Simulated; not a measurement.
# O2+ (quartet): the potential curve near its minimum

Aim: the potential curve near its minimum, for O2+ (quartet), with the cost of each level. Charge +1. Spin multiplicity 4.

Program: an electronic-structure code. Level of theory: the levels named in each step. These are calculated values, not measurements.

### 1 Starting point

Bond lengths: O1–O2 1.187 Å.

Coordinates:

```xyz
2

O     0.0000    0.0000    0.0000
O     0.0000    0.0000    1.1866
```

### 2 A rough first relaxation, PBE-D4/def2-SVP

This run stands in another session on the same molecule. It ended at:

```xyz
2

O     0.0000    0.0000   -0.1003
O     0.0000    0.0000    1.2869
```

### 3 Relaxation, PBE0-D4/def2-TZVPP

This run stands in another session on the same molecule. It ended at:

```xyz
2

O     0.0000    0.0000   -0.0794
O     0.0000    0.0000    1.2661
```

### 4 Bond length 1.184 Å, PBE0-D4/def2-QZVPP

File input.yaml:

```yaml
crystal:
  periodic: [false, false, false]
  atoms:
    - { symbol: O, position_ang: [0.0, 0.0, 0.0] }
    - { symbol: O, position_ang: [0.0, 0.0, 1.184] }
magnetization:
  spin_polarized: true
  initial_magnetization: 3
total_charge: 1
basis:
  gaussian: { orbitals: def2-QZVPP.json }
hamiltonian:
  xc: pbe0
  dispersion: d4
```

The run is started by

```console
$ dft run input.yaml --threads 2 --pin off --max-ram 5120MiB --backend cpu --events-out ev --progress --plain --runs-dir out
```

The log of the run, shortened:

```text
Warning: RAYON_NUM_THREADS=2 ignored (pool sized by the plan → 2); use --threads N
[...]
Functional definition: PBE0
[...]
356 factors; their error is unknown
[...]
mean field -4071.40288104 eV, -149.6212961821 hartree, gradient 9.1e-6 eV, S^2 3.759763; 1 other end points of the search recorded, 0 dependent functions left out
reference -4071.40289452 eV, -149.6212966775 hartree; 9, 6 occupied and 105, 108 virtual orbitals, 356 factors
Total energy: -4071.40687446 eV, -149.6214429376 hartree
```

Run time: 1.6 s. Hardware: 2 threads of Intel Xeon at 2.50GHz (Skylake/Cascade Lake), shared host; peak memory 0.14 GiB.

### 5 Bond length 1.2379 Å, PBE0-D4/def2-QZVPP

input.yaml, as its differences from that of step 4:

```diff
@@ -4,3 +4,3 @@
     - { symbol: O, position_ang: [0.0, 0.0, 0.0] }
-    - { symbol: O, position_ang: [0.0, 0.0, 1.184] }
+    - { symbol: O, position_ang: [0.0, 0.0, 1.2379] }
 magnetization:
```

The run is started by

```console
$ dft run input.yaml --threads 2 --pin off --max-ram 5120MiB --backend cpu --events-out ev --progress --plain --runs-dir out
```

The log of the run, shortened:

```text
Warning: RAYON_NUM_THREADS=2 ignored (pool sized by the plan → 2); use --threads N
[...]
Functional definition: PBE0
[...]
356 factors; their error is unknown
[...]
mean field -4071.90691520 eV, -149.6398190958 hartree, gradient 1.2e-5 eV, S^2 3.760159; 0 other end points of the search recorded, 0 dependent functions left out
reference -4071.90692876 eV, -149.6398195944 hartree; 9, 6 occupied and 105, 108 virtual orbitals, 356 factors
Total energy: -4071.91090774 eV, -149.6399658191 hartree
```

Run time: 1.3 s. Hardware: 2 threads of Intel Xeon at 2.50GHz (Skylake/Cascade Lake), shared host; peak memory 0.13 GiB.

### 6 Bond length 1.285 Å, PBE0-D4/def2-QZVPP

input.yaml, as its differences from that of step 5:

```diff
@@ -4,3 +4,3 @@
     - { symbol: O, position_ang: [0.0, 0.0, 0.0] }
-    - { symbol: O, position_ang: [0.0, 0.0, 1.2379] }
+    - { symbol: O, position_ang: [0.0, 0.0, 1.285] }
 magnetization:
```

The run is started by

```console
$ dft run input.yaml --threads 2 --pin off --max-ram 5120MiB --backend cpu --events-out ev --progress --plain --runs-dir out
```

The log of the run, shortened:

```text
Warning: RAYON_NUM_THREADS=2 ignored (pool sized by the plan → 2); use --threads N
[...]
Functional definition: PBE0
[...]
356 factors; their error is unknown
[...]
mean field -4072.13879138 eV, -149.6483403884 hartree, gradient 1.4e-5 eV, S^2 3.760411; 0 other end points of the search recorded, 0 dependent functions left out
reference -4072.13880503 eV, -149.6483408902 hartree; 9, 6 occupied and 105, 108 virtual orbitals, 356 factors
Total energy: -4072.14278308 eV, -149.6484870806 hartree
```

It took 1.4 s on 2 threads of Intel Xeon at 2.50GHz (Skylake/Cascade Lake), shared host; peak memory 0.14 GiB.

### 7 Bond length 1.3186 Å, PBE0-D4/def2-QZVPP

input.yaml, as its differences from that of step 6:

```diff
@@ -4,3 +4,3 @@
     - { symbol: O, position_ang: [0.0, 0.0, 0.0] }
-    - { symbol: O, position_ang: [0.0, 0.0, 1.285] }
+    - { symbol: O, position_ang: [0.0, 0.0, 1.3186] }
 magnetization:
```

The run is started by

```console
$ dft run input.yaml --threads 2 --pin off --max-ram 5120MiB --backend cpu --events-out ev --progress --plain --runs-dir out
```

The log of the run, shortened:

```text
Warning: RAYON_NUM_THREADS=2 ignored (pool sized by the plan → 2); use --threads N
[...]
Functional definition: PBE0
[...]
356 factors; their error is unknown
[...]
mean field -4072.21351099 eV, -149.6510862833 hartree, gradient 1.5e-5 eV, S^2 3.760541; 0 other end points of the search recorded, 0 dependent functions left out
reference -4072.21352471 eV, -149.6510867878 hartree; 9, 6 occupied and 105, 108 virtual orbitals, 356 factors
Total energy: -4072.21750208 eV, -149.6512329532 hartree
```

Run time: 1.2 s. Hardware: 2 threads of Intel Xeon at 2.50GHz (Skylake/Cascade Lake), shared host; peak memory 0.13 GiB.

### 8 Bond length 1.3455 Å, PBE0-D4/def2-QZVPP

input.yaml, as its differences from that of step 7:

```diff
@@ -4,3 +4,3 @@
     - { symbol: O, position_ang: [0.0, 0.0, 0.0] }
-    - { symbol: O, position_ang: [0.0, 0.0, 1.3186] }
+    - { symbol: O, position_ang: [0.0, 0.0, 1.3455] }
 magnetization:
```

The run is started by

```console
$ dft run input.yaml --threads 2 --pin off --max-ram 5120MiB --backend cpu --events-out ev --progress --plain --runs-dir out
```

The log of the run, shortened:

```text
Warning: RAYON_NUM_THREADS=2 ignored (pool sized by the plan → 2); use --threads N
[...]
Functional definition: PBE0
[...]
356 factors; their error is unknown
[...]
mean field -4072.22951263 eV, -149.6516743327 hartree, gradient 1.7e-5 eV, S^2 3.760619; 0 other end points of the search recorded, 0 dependent functions left out
reference -4072.22952642 eV, -149.6516748394 hartree; 9, 6 occupied and 105, 108 virtual orbitals, 356 factors
Total energy: -4072.23350325 eV, -149.6518209856 hartree
```

It took 1.6 s on 2 threads of Intel Xeon at 2.50GHz (Skylake/Cascade Lake), shared host; peak memory 0.13 GiB.

### 9 Bond length 1.3791 Å, PBE0-D4/def2-QZVPP

input.yaml, as its differences from that of step 8:

```diff
@@ -4,3 +4,3 @@
     - { symbol: O, position_ang: [0.0, 0.0, 0.0] }
-    - { symbol: O, position_ang: [0.0, 0.0, 1.3455] }
+    - { symbol: O, position_ang: [0.0, 0.0, 1.3791] }
 magnetization:
```

The run is started by

```console
$ dft run input.yaml --threads 2 --pin off --max-ram 5120MiB --backend cpu --events-out ev --progress --plain --runs-dir out
```

The log of the run, shortened:

```text
Warning: RAYON_NUM_THREADS=2 ignored (pool sized by the plan → 2); use --threads N
[...]
Functional definition: PBE0
[...]
356 factors; their error is unknown
[...]
mean field -4072.20424751 eV, -149.6507458567 hartree, gradient 1.9e-5 eV, S^2 3.760685; 0 other end points of the search recorded, 0 dependent functions left out
reference -4072.20426138 eV, -149.6507463665 hartree; 9, 6 occupied and 105, 108 virtual orbitals, 356 factors
Total energy: -4072.20823762 eV, -149.6508924906 hartree
```

It took 1.2 s on 2 threads of Intel Xeon at 2.50GHz (Skylake/Cascade Lake), shared host; peak memory 0.13 GiB.

### 10 Bond length 1.4195 Å, PBE0-D4/def2-QZVPP

input.yaml, as its differences from that of step 9:

```diff
@@ -4,3 +4,3 @@
     - { symbol: O, position_ang: [0.0, 0.0, 0.0] }
-    - { symbol: O, position_ang: [0.0, 0.0, 1.3791] }
+    - { symbol: O, position_ang: [0.0, 0.0, 1.4195] }
 magnetization:
```

The run is started by

```console
$ dft run input.yaml --threads 2 --pin off --max-ram 5120MiB --backend cpu --events-out ev --progress --plain --runs-dir out
```

The log of the run, shortened:

```text
Warning: RAYON_NUM_THREADS=2 ignored (pool sized by the plan → 2); use --threads N
[...]
Functional definition: PBE0
[...]
356 factors; their error is unknown
[...]
mean field -4072.11971491 eV, -149.6476393412 hartree, gradient 2.2e-5 eV, S^2 3.760728; 0 other end points of the search recorded, 0 dependent functions left out
reference -4072.11972890 eV, -149.6476398550 hartree; 9, 6 occupied and 105, 108 virtual orbitals, 356 factors
Total energy: -4072.12370456 eV, -149.6477859579 hartree
```

Run time: 1.5 s. Hardware: 2 threads of Intel Xeon at 2.50GHz (Skylake/Cascade Lake), shared host; peak memory 0.13 GiB.

### 11 Bond length 1.4666 Å, PBE0-D4/def2-QZVPP

input.yaml, as its differences from that of step 10:

```diff
@@ -4,3 +4,3 @@
     - { symbol: O, position_ang: [0.0, 0.0, 0.0] }
-    - { symbol: O, position_ang: [0.0, 0.0, 1.4195] }
+    - { symbol: O, position_ang: [0.0, 0.0, 1.4666] }
 magnetization:
```

The run is started by

```console
$ dft run input.yaml --threads 2 --pin off --max-ram 5120MiB --backend cpu --events-out ev --progress --plain --runs-dir out
```

The log of the run, shortened:

```text
Warning: RAYON_NUM_THREADS=2 ignored (pool sized by the plan → 2); use --threads N
[...]
Functional definition: PBE0
[...]
356 factors; their error is unknown
[...]
mean field -4071.96320772 eV, -149.6418878081 hartree, gradient 2.6e-5 eV, S^2 3.760739; 0 other end points of the search recorded, 0 dependent functions left out
reference -4071.96322184 eV, -149.6418883269 hartree; 9, 6 occupied and 105, 108 virtual orbitals, 356 factors
Total energy: -4071.96719706 eV, -149.6420344136 hartree
```

It took 1.5 s on 2 threads of Intel Xeon at 2.50GHz (Skylake/Cascade Lake), shared host; peak memory 0.13 GiB.

### 12 Bond length 1.5339 Å, PBE0-D4/def2-QZVPP

input.yaml, as its differences from that of step 11:

```diff
@@ -4,3 +4,3 @@
     - { symbol: O, position_ang: [0.0, 0.0, 0.0] }
-    - { symbol: O, position_ang: [0.0, 0.0, 1.4666] }
+    - { symbol: O, position_ang: [0.0, 0.0, 1.5339] }
 magnetization:
```

The run is started by

```console
$ dft run input.yaml --threads 2 --pin off --max-ram 5120MiB --backend cpu --events-out ev --progress --plain --runs-dir out
```

The log of the run, shortened:

```text
Warning: RAYON_NUM_THREADS=2 ignored (pool sized by the plan → 2); use --threads N
[...]
Functional definition: PBE0
[...]
356 factors; their error is unknown
[...]
mean field -4071.66257512 eV, -149.6308397635 hartree, gradient 1.5e-5 eV, S^2 3.760706; 0 other end points of the search recorded, 0 dependent functions left out
reference -4071.66258944 eV, -149.6308402901 hartree; 9, 6 occupied and 105, 108 virtual orbitals, 356 factors
Total energy: -4071.66656441 eV, -149.6309863673 hartree
```

Run time: 1.7 s. Hardware: 2 threads of Intel Xeon at 2.50GHz (Skylake/Cascade Lake), shared host; peak memory 0.13 GiB.

### 13 Bond length 1.184 Å, PBE-D4/def2-QZVPP

File input.yaml:

```yaml
crystal:
  periodic: [false, false, false]
  atoms:
    - { symbol: O, position_ang: [0.0, 0.0, 0.0] }
    - { symbol: O, position_ang: [0.0, 0.0, 1.184] }
magnetization:
  spin_polarized: true
  initial_magnetization: 3
total_charge: 1
basis:
  gaussian: { orbitals: def2-QZVPP.json }
hamiltonian:
  xc: pbe
  dispersion: d4
```

The run is started by

```console
$ dft run input.yaml --threads 2 --pin off --max-ram 5120MiB --backend cpu --events-out ev --progress --plain --runs-dir out
```

The log of the run, shortened:

```text
Warning: RAYON_NUM_THREADS=2 ignored (pool sized by the plan → 2); use --threads N
[...]
Functional definition: PBE
[...]
356 factors; their error is unknown
[...]
mean field -4071.36054729 eV, -149.6197404456 hartree, gradient 8.2e-6 eV, S^2 3.755909; 8 other end points of the search recorded, 0 dependent functions left out
reference -4071.36056608 eV, -149.6197411360 hartree; 9, 6 occupied and 105, 108 virtual orbitals, 356 factors
Total energy: -4071.36550259 eV, -149.6199225494 hartree
```

Wall time 3.8 s (2 threads of Intel Xeon at 2.50GHz (Skylake/Cascade Lake), shared host); peak memory 0.14 GiB.

### 14 Bond length 1.2379 Å, PBE-D4/def2-QZVPP

input.yaml, as its differences from that of step 13:

```diff
@@ -4,3 +4,3 @@
     - { symbol: O, position_ang: [0.0, 0.0, 0.0] }
-    - { symbol: O, position_ang: [0.0, 0.0, 1.184] }
+    - { symbol: O, position_ang: [0.0, 0.0, 1.2379] }
 magnetization:
```

The run is started by

```console
$ dft run input.yaml --threads 2 --pin off --max-ram 5120MiB --backend cpu --events-out ev --progress --plain --runs-dir out
```

The log of the run, shortened:

```text
Warning: RAYON_NUM_THREADS=2 ignored (pool sized by the plan → 2); use --threads N
[...]
Functional definition: PBE
[...]
356 factors; their error is unknown
[...]
mean field -4071.96026501 eV, -149.6417796652 hartree, gradient 9.1e-6 eV, S^2 3.756041; 5 other end points of the search recorded, 0 dependent functions left out
reference -4071.96028387 eV, -149.6417803584 hartree; 9, 6 occupied and 105, 108 virtual orbitals, 356 factors
Total energy: -4071.96521872 eV, -149.6419617108 hartree
```

Run time: 3 s. Hardware: 2 threads of Intel Xeon at 2.50GHz (Skylake/Cascade Lake), shared host; peak memory 0.14 GiB.

### 15 Bond length 1.285 Å, PBE-D4/def2-QZVPP

input.yaml, as its differences from that of step 14:

```diff
@@ -4,3 +4,3 @@
     - { symbol: O, position_ang: [0.0, 0.0, 0.0] }
-    - { symbol: O, position_ang: [0.0, 0.0, 1.2379] }
+    - { symbol: O, position_ang: [0.0, 0.0, 1.285] }
 magnetization:
```

The run is started by

```console
$ dft run input.yaml --threads 2 --pin off --max-ram 5120MiB --backend cpu --events-out ev --progress --plain --runs-dir out
```

The log of the run, shortened:

```text
Warning: RAYON_NUM_THREADS=2 ignored (pool sized by the plan → 2); use --threads N
[...]
Functional definition: PBE
[...]
356 factors; their error is unknown
[...]
mean field -4072.27695746 eV, -149.6534178983 hartree, gradient 9.4e-6 eV, S^2 3.756092; 2 other end points of the search recorded, 0 dependent functions left out
reference -4072.27697644 eV, -149.6534185958 hartree; 9, 6 occupied and 105, 108 virtual orbitals, 356 factors
Total energy: -4072.28190963 eV, -149.6535998872 hartree
```

It took 1.7 s on 2 threads of Intel Xeon at 2.50GHz (Skylake/Cascade Lake), shared host; peak memory 0.13 GiB.

### 16 Bond length 1.3186 Å, PBE-D4/def2-QZVPP

input.yaml, as its differences from that of step 15:

```diff
@@ -4,3 +4,3 @@
     - { symbol: O, position_ang: [0.0, 0.0, 0.0] }
-    - { symbol: O, position_ang: [0.0, 0.0, 1.285] }
+    - { symbol: O, position_ang: [0.0, 0.0, 1.3186] }
 magnetization:
```

The run is started by

```console
$ dft run input.yaml --threads 2 --pin off --max-ram 5120MiB --backend cpu --events-out ev --progress --plain --runs-dir out
```

The log of the run, shortened:

```text
Warning: RAYON_NUM_THREADS=2 ignored (pool sized by the plan → 2); use --threads N
[...]
Functional definition: PBE
[...]
356 factors; their error is unknown
[...]
mean field -4072.41223357 eV, -149.6583892035 hartree, gradient 9.3e-6 eV, S^2 3.756096; 1 other end points of the search recorded, 0 dependent functions left out
reference -4072.41225265 eV, -149.6583899048 hartree; 9, 6 occupied and 105, 108 virtual orbitals, 356 factors
Total energy: -4072.41718458 eV, -149.6585711499 hartree
```

Run time: 1.7 s. Hardware: 2 threads of Intel Xeon at 2.50GHz (Skylake/Cascade Lake), shared host; peak memory 0.13 GiB.

### 17 Bond length 1.3455 Å, PBE-D4/def2-QZVPP

input.yaml, as its differences from that of step 16:

```diff
@@ -4,3 +4,3 @@
     - { symbol: O, position_ang: [0.0, 0.0, 0.0] }
-    - { symbol: O, position_ang: [0.0, 0.0, 1.3186] }
+    - { symbol: O, position_ang: [0.0, 0.0, 1.3455] }
 magnetization:
```

The run is started by

```console
$ dft run input.yaml --threads 2 --pin off --max-ram 5120MiB --backend cpu --events-out ev --progress --plain --runs-dir out
```

The log of the run, shortened:

```text
Warning: RAYON_NUM_THREADS=2 ignored (pool sized by the plan → 2); use --threads N
[...]
Functional definition: PBE
[...]
356 factors; their error is unknown
[...]
mean field -4072.47647681 eV, -149.6607500992 hartree, gradient 1.1e-5 eV, S^2 3.756082; 1 other end points of the search recorded, 0 dependent functions left out
reference -4072.47649599 eV, -149.6607508039 hartree; 9, 6 occupied and 105, 108 virtual orbitals, 356 factors
Total energy: -4072.48142689 eV, -149.6609320112 hartree
```

It took 1.6 s on 2 threads of Intel Xeon at 2.50GHz (Skylake/Cascade Lake), shared host; peak memory 0.13 GiB.

### 18 Bond length 1.3791 Å, PBE-D4/def2-QZVPP

input.yaml, as its differences from that of step 17:

```diff
@@ -4,3 +4,3 @@
     - { symbol: O, position_ang: [0.0, 0.0, 0.0] }
-    - { symbol: O, position_ang: [0.0, 0.0, 1.3455] }
+    - { symbol: O, position_ang: [0.0, 0.0, 1.3791] }
 magnetization:
```

The run is started by

```console
$ dft run input.yaml --threads 2 --pin off --max-ram 5120MiB --backend cpu --events-out ev --progress --plain --runs-dir out
```

The log of the run, shortened:

```text
Warning: RAYON_NUM_THREADS=2 ignored (pool sized by the plan → 2); use --threads N
[...]
Functional definition: PBE
[...]
356 factors; their error is unknown
[...]
mean field -4072.51092191 eV, -149.6620159331 hartree, gradient 1.2e-5 eV, S^2 3.756048; 1 other end points of the search recorded, 0 dependent functions left out
reference -4072.51094121 eV, -149.6620166425 hartree; 9, 6 occupied and 105, 108 virtual orbitals, 356 factors
Total energy: -4072.51587085 eV, -149.6621978032 hartree
```

Wall time 1.8 s (2 threads of Intel Xeon at 2.50GHz (Skylake/Cascade Lake), shared host); peak memory 0.13 GiB.

### 19 Bond length 1.4195 Å, PBE-D4/def2-QZVPP

input.yaml, as its differences from that of step 18:

```diff
@@ -4,3 +4,3 @@
     - { symbol: O, position_ang: [0.0, 0.0, 0.0] }
-    - { symbol: O, position_ang: [0.0, 0.0, 1.3791] }
+    - { symbol: O, position_ang: [0.0, 0.0, 1.4195] }
 magnetization:
```

The run is started by

```console
$ dft run input.yaml --threads 2 --pin off --max-ram 5120MiB --backend cpu --events-out ev --progress --plain --runs-dir out
```

The log of the run, shortened:

```text
Warning: RAYON_NUM_THREADS=2 ignored (pool sized by the plan → 2); use --threads N
[...]
Functional definition: PBE
[...]
356 factors; their error is unknown
[...]
mean field -4072.49705564 eV, -149.6615063572 hartree, gradient 4.6e-6 eV, S^2 3.755987; 1 other end points of the search recorded, 0 dependent functions left out
reference -4072.49707511 eV, -149.6615070727 hartree; 9, 6 occupied and 105, 108 virtual orbitals, 356 factors
Total energy: -4072.50200330 eV, -149.6616881802 hartree
```

Run time: 1.8 s. Hardware: 2 threads of Intel Xeon at 2.50GHz (Skylake/Cascade Lake), shared host; peak memory 0.13 GiB.

### 20 Bond length 1.4666 Å, PBE-D4/def2-QZVPP

input.yaml, as its differences from that of step 19:

```diff
@@ -4,3 +4,3 @@
     - { symbol: O, position_ang: [0.0, 0.0, 0.0] }
-    - { symbol: O, position_ang: [0.0, 0.0, 1.4195] }
+    - { symbol: O, position_ang: [0.0, 0.0, 1.4666] }
 magnetization:
```

The run is started by

```console
$ dft run input.yaml --threads 2 --pin off --max-ram 5120MiB --backend cpu --events-out ev --progress --plain --runs-dir out
```

The log of the run, shortened:

```text
Warning: RAYON_NUM_THREADS=2 ignored (pool sized by the plan → 2); use --threads N
[...]
Functional definition: PBE
[...]
356 factors; their error is unknown
[...]
mean field -4072.42094748 eV, -149.6587094339 hartree, gradient 4.5e-6 eV, S^2 3.755898; 1 other end points of the search recorded, 0 dependent functions left out
reference -4072.42096715 eV, -149.6587101567 hartree; 9, 6 occupied and 105, 108 virtual orbitals, 356 factors
Total energy: -4072.42589379 eV, -149.6588912075 hartree
```

Wall time 1.8 s (2 threads of Intel Xeon at 2.50GHz (Skylake/Cascade Lake), shared host); peak memory 0.13 GiB.

### 21 Bond length 1.5339 Å, PBE-D4/def2-QZVPP

input.yaml, as its differences from that of step 20:

```diff
@@ -4,3 +4,3 @@
     - { symbol: O, position_ang: [0.0, 0.0, 0.0] }
-    - { symbol: O, position_ang: [0.0, 0.0, 1.4666] }
+    - { symbol: O, position_ang: [0.0, 0.0, 1.5339] }
 magnetization:
```

The run is started by

```console
$ dft run input.yaml --threads 2 --pin off --max-ram 5120MiB --backend cpu --events-out ev --progress --plain --runs-dir out
```

The log of the run, shortened:

```text
Warning: RAYON_NUM_THREADS=2 ignored (pool sized by the plan → 2); use --threads N
[...]
Functional definition: PBE
[...]
356 factors; their error is unknown
[...]
mean field -4072.23081125 eV, -149.6517220563 hartree, gradient 2.7e-5 eV, S^2 3.755756; 1 other end points of the search recorded, 0 dependent functions left out
reference -4072.23083121 eV, -149.6517227897 hartree; 9, 6 occupied and 105, 108 virtual orbitals, 356 factors
Total energy: -4072.23575580 eV, -149.6519037653 hartree
```

Wall time 1.6 s (2 threads of Intel Xeon at 2.50GHz (Skylake/Cascade Lake), shared host); peak memory 0.13 GiB.

### 22 Bond length 1.184 Å, r2SCAN-D4/def2-QZVPP

File input.yaml:

```yaml
crystal:
  periodic: [false, false, false]
  atoms:
    - { symbol: O, position_ang: [0.0, 0.0, 0.0] }
    - { symbol: O, position_ang: [0.0, 0.0, 1.184] }
magnetization:
  spin_polarized: true
  initial_magnetization: 3
total_charge: 1
basis:
  gaussian: { orbitals: def2-QZVPP.json }
hamiltonian:
  xc: r2scan
  dispersion: d4
```

The run is started by

```console
$ dft run input.yaml --threads 2 --pin off --max-ram 5120MiB --backend cpu --events-out ev --progress --plain --runs-dir out
```

The log of the run, shortened:

```text
Warning: RAYON_NUM_THREADS=2 ignored (pool sized by the plan → 2); use --threads N
[...]
Functional definition: r2SCAN
[...]
356 factors; their error is unknown
[...]
mean field -4073.78495894 eV, -149.7088359305 hartree, gradient 1.9e-5 eV, S^2 3.762505; 2 other end points of the search recorded, 0 dependent functions left out
reference -4073.78496462 eV, -149.7088361391 hartree; 9, 6 occupied and 105, 108 virtual orbitals, 356 factors
Total energy: -4073.78609006 eV, -149.7088774984 hartree
```

Run time: 4.2 s. Hardware: 2 threads of Intel Xeon at 2.50GHz (Skylake/Cascade Lake), shared host; peak memory 0.15 GiB.

(Continued in part 2 of 3.)
